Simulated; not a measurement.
An input meant for AlH₃Cl²⁻, that is [AlClH3]- with one electron more (charge -2, doublet; scaled by 1.12).

```yaml
crystal:
  periodic: [false, false, false]
  atoms:
    - {symbol: Al, position_ang: [-0.000667, 0.001261, -0.107280]}
    - {symbol: Cl, position_ang: [0.008628, -0.016534, 1.630718]}
    - {symbol: H, position_ang: [1.216681, 0.007788, -0.436618]}
    - {symbol: H, position_ang: [-0.528301, 0.908109, -0.487383]}
    - {symbol: H, position_ang: [-0.522529, -0.902805, -0.508780]}
basis:
  gaussian: {orbitals: def2-mTZVPP}
total_charge: -2
magnetization: {spin_polarized: true, initial_magnetization: 1}
hamiltonian: {xc: {name: B3LYP5}}
scf: {lower_state_search: off}
output: {forces: true}
```

```sh
$ dft run in.yaml --threads 4 --pin off --events-out ev --progress --plain --max-ram 3916MiB
```

It prints (some lines left out):

```
Functional definition: B3LYP5
575 factors; integrals over basis functions are off by at most 1.1e-3 eV
mean field evaluation 1: about -19143.3117 eV, gradient 3.5e1 eV
mean field evaluation 2: about -19142.5211 eV, gradient 4.0e1 eV
mean field evaluation 4: about -19150.7884 eV, gradient 2.1e0 eV
mean field evaluation 8: about -19150.8528 eV, gradient 6.4e-2 eV
mean field evaluation 16: about -19150.8529 eV, gradient 4.1e-4 eV
mean field -19150.85292227 eV, -703.7808639792 hartree, gradient 2.2e-6 eV, S^2 0.750560; 0 other end points of the search recorded, 0 dependent functions left out
reference -19150.85312596 eV, -703.7808714645 hartree; 18, 17 occupied and 46, 47 virtual orbitals, 575 factors
Total energy: -19150.85312596 eV, -703.7808714645 hartree
Atom 0 at    -0.000667     0.001261    -0.107280 Å, force     7.785529    -0.110328    -2.268474 eV/Å
Atom 1 at     0.008628    -0.016534     1.630718 Å, force    -0.025027    -0.185710    17.876057 eV/Å
Atom 2 at     1.216681     0.007788    -0.436618 Å, force     9.405413     0.055172    -2.749691 eV/Å
Atom 3 at    -0.528301     0.908109    -0.487383 Å, force    -8.685580    15.180884    -6.295797 eV/Å
Atom 4 at    -0.522529    -0.902805    -0.508780 Å, force    -8.480334   -14.940019    -6.562095 eV/Å
Dipole moment:    -0.038930    -0.014277     1.468207 e Å
Checks for a lower state left out: stability, starts, cluster_reference, orbital_swaps, neighbouring_geometries, increment
```

In this input the geometry is squeezed to about two thirds of its size. The run converged. The result belongs to that input, not to the species as meant.

A multiply charged anion in the gas phase is held together partly by the finite basis. The highest occupied level of an anion often lies above zero with these methods, and sets without diffuse functions describe the outer electron poorly.

Cost: the calculation behind this (5 atoms in its input) took 0.7 s on 4 threads of Arm Neoverse V2. The host was shared, so the time is rough. The program was a development build.
